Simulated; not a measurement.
Born–Oppenheimer molecular dynamics of BFH4O (7 atoms, charge 0, multiplicity 1). It starts from a rough guess of a transition structure, not a stationary point.

Method: UKS B3LYP-D4/def2-SVP.

```yaml
ensemble: NVE (velocity Verlet)
time_step: 0.5 fs
steps_asked: 150
starting_velocities_drawn_for: 100 K
seed: 283529
```

Frames 0.5 fs apart, positions in Å, forces in eV/Å.

Velocities at 40.0 fs (Å/ps):

```
B -2.12 -15.78 6.33
O 3.75 16.42 -4.66
H 10.78 30.75 -22.43
H 2.94 19.05 -10.41
H 36.75 -11.92 -24.45
F -4.97 -7.38 2.97
H 6.33 9.92 7.40
```

```xyz
7
Properties=species:S:1:pos:R:3:forces:R:3 time_fs=40.0 energy_less_start_eV=-0.667 T=1130
B -0.553 -0.294 -0.065 2.12 -2.44 0.79
O 0.867 0.894 -0.401 2.51 -0.59 -0.85
H -1.064 -0.355 -1.132 0.10 -0.43 -0.63
H -1.073 0.439 0.684 -0.31 0.44 1.06
H 1.869 0.706 -0.622 -2.91 0.25 0.68
F 0.141 -1.487 0.470 -1.53 2.75 -1.24
H 0.858 1.636 0.216 0.02 0.03 0.19
7
Properties=species:S:1:pos:R:3:forces:R:3 time_fs=40.5 energy_less_start_eV=-0.624 T=1065
B -0.554 -0.302 -0.061 1.96 -2.19 0.60
O 0.869 0.902 -0.403 2.91 -0.74 -0.95
H -1.059 -0.340 -1.144 0.18 -0.50 -0.39
H -1.072 0.449 0.680 -0.26 0.29 1.00
H 1.884 0.700 -0.634 -3.35 0.44 0.84
F 0.139 -1.490 0.471 -1.54 2.74 -1.24
H 0.861 1.641 0.220 0.10 -0.04 0.14
7
Properties=species:S:1:pos:R:3:forces:R:3 time_fs=41.0 energy_less_start_eV=-0.604 T=1036
B -0.555 -0.311 -0.058 1.75 -1.89 0.43
O 0.872 0.910 -0.406 3.07 -0.82 -0.96
H -1.053 -0.326 -1.157 0.27 -0.57 -0.13
H -1.072 0.460 0.679 -0.18 0.10 0.89
H 1.891 0.695 -0.643 -3.52 0.59 0.94
F 0.136 -1.494 0.472 -1.55 2.71 -1.23
H 0.865 1.646 0.224 0.16 -0.12 0.07
7
Properties=species:S:1:pos:R:3:forces:R:3 time_fs=41.5 energy_less_start_eV=-0.613 T=1049
B -0.555 -0.320 -0.054 1.51 -1.54 0.28
O 0.874 0.918 -0.409 3.02 -0.84 -0.92
H -1.046 -0.314 -1.170 0.35 -0.64 0.13
H -1.072 0.471 0.679 -0.08 -0.13 0.75
H 1.889 0.692 -0.650 -3.47 0.68 0.98
F 0.133 -1.496 0.473 -1.54 2.66 -1.21
H 0.868 1.651 0.228 0.21 -0.20 -0.01
7
Properties=species:S:1:pos:R:3:forces:R:3 time_fs=42.0 energy_less_start_eV=-0.649 T=1103
B -0.554 -0.329 -0.051 1.26 -1.16 0.15
O 0.878 0.926 -0.411 2.76 -0.79 -0.81
H -1.039 -0.303 -1.183 0.42 -0.70 0.38
H -1.072 0.482 0.682 0.02 -0.36 0.59
H 1.879 0.691 -0.655 -3.20 0.71 0.96
F 0.130 -1.499 0.474 -1.51 2.60 -1.19
H 0.873 1.655 0.233 0.25 -0.29 -0.09
7
Properties=species:S:1:pos:R:3:forces:R:3 time_fs=42.5 energy_less_start_eV=-0.701 T=1183
B -0.554 -0.339 -0.047 1.02 -0.78 0.04
O 0.882 0.934 -0.414 2.25 -0.69 -0.64
H -1.030 -0.294 -1.195 0.47 -0.76 0.60
H -1.072 0.491 0.686 0.12 -0.60 0.44
H 1.862 0.691 -0.657 -2.67 0.67 0.87
F 0.127 -1.501 0.475 -1.47 2.51 -1.15
H 0.878 1.658 0.237 0.28 -0.36 -0.16
7
Properties=species:S:1:pos:R:3:forces:R:3 time_fs=43.0 energy_less_start_eV=-0.754 T=1263
B -0.553 -0.349 -0.044 0.78 -0.39 -0.06
O 0.886 0.941 -0.417 1.44 -0.50 -0.40
H -1.021 -0.287 -1.206 0.51 -0.82 0.79
H -1.072 0.500 0.690 0.21 -0.81 0.29
H 1.838 0.692 -0.658 -1.83 0.52 0.68
F 0.123 -1.503 0.476 -1.41 2.41 -1.11
H 0.883 1.661 0.241 0.29 -0.41 -0.21
7
Properties=species:S:1:pos:R:3:forces:R:3 time_fs=43.5 energy_less_start_eV=-0.786 T=1310
B -0.552 -0.359 -0.040 0.56 -0.03 -0.14
O 0.890 0.949 -0.420 0.28 -0.21 -0.07
H -1.010 -0.282 -1.214 0.52 -0.87 0.94
H -1.071 0.506 0.696 0.28 -1.00 0.16
H 1.810 0.695 -0.657 -0.62 0.26 0.40
F 0.119 -1.505 0.476 -1.33 2.28 -1.05
H 0.889 1.663 0.244 0.31 -0.42 -0.24
7
Properties=species:S:1:pos:R:3:forces:R:3 time_fs=44.0 energy_less_start_eV=-0.776 T=1292
B -0.551 -0.369 -0.037 0.36 0.31 -0.21
O 0.895 0.956 -0.424 -1.24 0.19 0.32
H -0.998 -0.278 -1.221 0.52 -0.91 1.05
H -1.070 0.510 0.702 0.34 -1.16 0.05
H 1.780 0.699 -0.654 0.95 -0.15 0.00
F 0.115 -1.506 0.477 -1.23 2.12 -0.98
H 0.896 1.663 0.247 0.31 -0.41 -0.23
7
Properties=species:S:1:pos:R:3:forces:R:3 time_fs=44.5 energy_less_start_eV=-0.718 T=1205
B -0.549 -0.379 -0.033 0.18 0.63 -0.27
O 0.899 0.964 -0.427 -2.95 0.67 0.74
H -0.985 -0.277 -1.225 0.50 -0.93 1.11
H -1.068 0.512 0.708 0.37 -1.27 -0.04
H 1.752 0.702 -0.652 2.71 -0.67 -0.46
F 0.111 -1.507 0.477 -1.12 1.94 -0.90
H 0.904 1.663 0.249 0.31 -0.35 -0.19
7
Properties=species:S:1:pos:R:3:forces:R:3 time_fs=45.0 energy_less_start_eV=-0.639 T=1090
B -0.548 -0.388 -0.030 0.02 0.92 -0.32
O 0.903 0.971 -0.430 -4.47 1.10 1.08
H -0.970 -0.279 -1.226 0.47 -0.95 1.13
H -1.065 0.510 0.714 0.39 -1.35 -0.10
H 1.731 0.704 -0.651 4.27 -1.19 -0.88
F 0.107 -1.508 0.477 -0.99 1.73 -0.81
H 0.913 1.661 0.251 0.32 -0.26 -0.11
7
Properties=species:S:1:pos:R:3:forces:R:3 time_fs=45.5 energy_less_start_eV=-0.597 T=1029
B -0.547 -0.398 -0.026 -0.12 1.18 -0.36
O 0.906 0.979 -0.432 -5.25 1.30 1.18
H -0.955 -0.282 -1.224 0.41 -0.95 1.10
H -1.061 0.505 0.720 0.39 -1.39 -0.14
H 1.720 0.703 -0.652 5.07 -1.50 -1.10
F 0.103 -1.508 0.477 -0.84 1.49 -0.70
H 0.922 1.660 0.252 0.32 -0.14 0.02
```

Of the whole run (75 fs, mean temperature of the second half 1053 K): The conserved energy stayed within 0.84 meV per atom of its start (net change -0.39 meV per atom), so the integration is sound. The system heated up, since it started high on the potential surface and ran downhill. A run of 0.075 ps of so small a system gives no equilibrium averages. The orbitals stay closed-shell, which can raise the energy where a bond breaks towards radicals; this wasn't checked here.

Run time: 6.5 min on 1 thread of Arm Neoverse V1, on a shared host, peak memory 0.13 GiB.
